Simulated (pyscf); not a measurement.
Routes from borane (BH₃) + ammonia (NH₃)

Candidate steps break at most two bonds and form at most two, but the saddle found can belong to another step, as in row 2. Each was searched with GFN2-xTB (tblite) first. Structures and frequencies: ωB97X-D3(BJ)/def2-SVP in PySCF. Energies: ωB97M-D3(BJ)/def2-TZVP, kcal/mol, from the separated reactants, singlet surface; ΔG‡ with ideal gas, 1 atm, RRHO with modes under 100 cm⁻¹ raised to 100, one conformer, R ln 2 for chiral ones without a mode under 150 cm⁻¹.

| products | type | ΔE‡ | ΔE | ΔG‡ 298 K | ΔG‡ 900 K | ν‡ (cm⁻¹) |
|---|---|---|---|---|---|---|
| H₂B–NH₂ + H₂ | four-centre exchange (B–H, H–N broken, B–N, H–H formed) | 5.8 | -32.6 | 15.4 | 35.4 | 1384i |
| H₂B–NH₂ + H₂ | multi-bond step (B–H, H–N, H–N broken, B–N, H–N, H–H formed) | 70.2 | -32.6 | 76.1 | 94.9 | 1485i |

Row 1: On the reactant side the descent ends in the eclipsed form of the adduct H₃B–NH₃, which is not its minimum (the staggered form, as in row 2, lies lower), 30.9 kcal/mol under the separated species and 37.5 kcal/mol under the saddle at ωB97X-D3(BJ)/def2-TZVP. Row 2: On the reactant side the descent ends in an adduct with a B–N contact, 32.9 kcal/mol under the separated species and 106.0 kcal/mol under the saddle at ωB97X-D3(BJ)/def2-TZVP. 

Plain bond fissions and candidates not yet searched are not listed, and one of them may be faster. Each barrier is that of the saddle found; lower ones may exist.
